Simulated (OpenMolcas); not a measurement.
# One shape, several levels: NH+ (SMILES [NH+])

Wanted: a comparison of 3 runs (ROHF/6-31G**, UB3LYP/6-31G**, UPBE0/6-31G**) of NH+. 

The results are computed with OpenMolcas 26.06.

### 1 The structure to begin with

The species is NH+ (2 atoms), meant as a doublet with charge +1. As SMILES, `[NH+]`. Geometry: relaxed at GFN2-xTB.

Bond lengths: N1–H2 1.093 Å.

### 2 A single-point energy at ROHF/6-31G(d,p) (spherical functions) (run 1)

Input file step1.input:

```
>>> EXPORT MOLCAS_PRINT=2

&gateway
 baslib = $CurrDir
 coord
 2
 angstrom
 N        0.000000       0.000000       0.000000
 H        0.000000       0.000000       1.092650
 basis = 6-31Gss
 group = NoSym

&seward

&scf
 uhf
 charge = 1
 spin = 2
 prorbitals = 1 1

&rasscf
 fileorb = $Project.UnaOrb
 spin = 2
 nactel = 1 0 0
 inactive = 3
 ras2 = 1
 outorbitals = Canonical
 orblisting = Nothing
```

The basis set 6-31G** is read from a file made from the Basis Set Exchange's data (not shown).

Run with:

```
export MOLCAS_MEM=1860
pymolcas step1.input > step1.log
```

Output:

```text
--- Start Module: gateway ---
[...]
--- Stop Module: gateway /rc=_RC_ALL_IS_WELL_ ---
[...]
      Basis functions           19
[...]
--- Start Module: scf ---
[...]
       Convergence after  20 Iterations
[...]
::    Total SCF energy                                -54.4891840454
[...]
      Total spin, S                                     0.5030655645
[...]
--- Stop Module: scf /rc=_RC_ALL_IS_WELL_ ---
--- Start Module: rasscf ---
[...]
      Number of active orbitals                  1
[...]
      Spin quantum number                      0.5
[...]
      Active orbitals                            1
[...]
      Number of CSFs                             1
[...]
      Number of root(s) required                 1
[...]
      Convergence after  6 iterations
[...]
      printout of CI-coefficients larger than  0.05 for root  1
      energy=     -54.484850
      conf/sym  1     Coeff  Weight
             1  u   1.00000 1.00000
      Natural orbitals and occupation numbers for root  1
      sym 1:   1.000000
      ************************************************************************************************************************
      *                                                    Final results                                                     *
[...]
::    RASSCF root number  1 Total energy:    -54.48485021
[...]
      Total electronic charge=    7.000000
      Total            charge=    1.000000
[...]
      Dipole Moment (debye):
      Origin of the operator (angstrom)=    0.0000    0.0000    0.0734
                   X=  1.7921E-14               Y= -4.6815E-14               Z=  2.2994E+00           Total=  2.2994E+00
      Center of Charge (angstrom)
[...]
--- Stop Module: rasscf /rc=_RC_ALL_IS_WELL_ ---
[...]
```

It took 2.4 s on 1 thread of Arm Neoverse V1, shared host; peak memory 0.37 GiB.

### 3 A single-point energy at UB3LYP/6-31G(d,p) (spherical functions) (run 2)

Input file run.input:

```
&GATEWAY
  BasLib
  $CurrDir
  Coord
  2
  angstrom
  N        0.000000       0.000000       0.000000
  H        0.000000       0.000000       1.092650
  Basis
  6-31Gss
  Group
  NoSym

&SEWARD
  GridInput
  Grid=UltraFine
  End of Grid

&SCF
  UHF
  Charge
  1
  Spin
  2
  KSDFT
  B3LYP
  Thresholds
  1e-10 1e-07 1e-07 1e-05
  PrOrbitals
  1 1
```

The basis set 6-31G** is read from a file made from the Basis Set Exchange's data (not shown).

Run with:

```
export MOLCAS_MEM=1860
pymolcas run.input > run.log
```

Output:

```text
--- Start Module: gateway ---
[...]
--- Stop Module: gateway /rc=_RC_ALL_IS_WELL_ ---
--- Start Module: seward ---
[...]
      Basis functions           19
--- Stop Module: seward /rc=_RC_ALL_IS_WELL_ ---
--- Start Module: scf ---
[...]
       Convergence after  21 Iterations
[...]
::    Total KS-DFT energy                             -54.7218427965
[...]
      Total spin, S                                     0.5010825176
[...]
      Total electronic charge=    7.000000
      Total            charge=    1.000000
[...]
      Dipole Moment (debye):
      Origin of the operator (angstrom)=    0.0000    0.0000    0.0734
                   X=  1.3636E-16               Y=  1.4761E-16               Z=  2.1501E+00           Total=  2.1501E+00
      Center of Charge (angstrom)
[...]
--- Stop Module: scf /rc=_RC_ALL_IS_WELL_ ---
[...]
```

It took 6.6 s on 1 thread of Arm Neoverse V1, shared host; peak memory 0.37 GiB.

### 4 A single-point energy at UPBE0/6-31G(d,p) (spherical functions) (run 3)

Input file run.input:

```
&GATEWAY
 BasLib
 $CurrDir
 Coord
 2
 angstrom
 N        0.000000       0.000000       0.000000
 H        0.000000       0.000000       1.092650
 Basis
 6-31Gss
 Group
 NoSym

&SEWARD
 GridInput
 Grid=UltraFine
 End of Grid

&SCF
 UHF
 Charge
 1
 Spin
 2
 KSDFT
 PBE0
 Thresholds
 1e-10 1e-07 1e-07 1e-05
 PrOrbitals
 1 1
```

The basis set 6-31G** is read from a file made from the Basis Set Exchange's data (not shown).

Run with:

```
export MOLCAS_MEM=1860
pymolcas run.input > run.log
```

Output:

```text
--- Start Module: gateway ---
[...]
--- Stop Module: gateway /rc=_RC_ALL_IS_WELL_ ---
--- Start Module: seward ---
[...]
      Basis functions           19
--- Stop Module: seward /rc=_RC_ALL_IS_WELL_ ---
--- Start Module: scf ---
[...]
       Convergence after  23 Iterations
[...]
::    Total KS-DFT energy                             -54.6555219619
[...]
      Total spin, S                                     0.5012095639
[...]
      Total electronic charge=    7.000000
      Total            charge=    1.000000
[...]
      Dipole Moment (debye):
      Origin of the operator (angstrom)=    0.0000    0.0000    0.0734
                   X=  5.8006E-17               Y= -1.2052E-16               Z=  2.1575E+00           Total=  2.1575E+00
      Center of Charge (angstrom)
[...]
--- Stop Module: scf /rc=_RC_ALL_IS_WELL_ ---
[...]
```

It took 6.3 s on 1 thread of Arm Neoverse V1, shared host; peak memory 0.37 GiB.

### 5 The series

| run | level | integration grid | SCF convergence threshold | energy (Eh) | wall time |
| --- | --- | --- | --- | --- | --- |
| 1 | ROHF/6-31G** (spherical functions) | – | – | -54.484850 | 2.4 s |
| 2 | UB3LYP/6-31G** (spherical functions) | UltraFine | 1e-10 | -54.721843 | 6.6 s |
| 3 | UPBE0/6-31G** (spherical functions) | UltraFine | 1e-10 | -54.655522 | 6.3 s |

### 6 What came out

| quantity | value |
| --- | --- |
| run 3: total energy | -54.65552 Eh |
| run 3: HOMO energy (highest over α and β) | -22.45 eV |
| run 3: LUMO energy (lowest over α and β) | -17.63 eV |
| run 3: ⟨S²⟩ | 0.752 |

Totals of different functionals can't be ranked against each other. All runs together took 15 s, the longest 6.6 s.
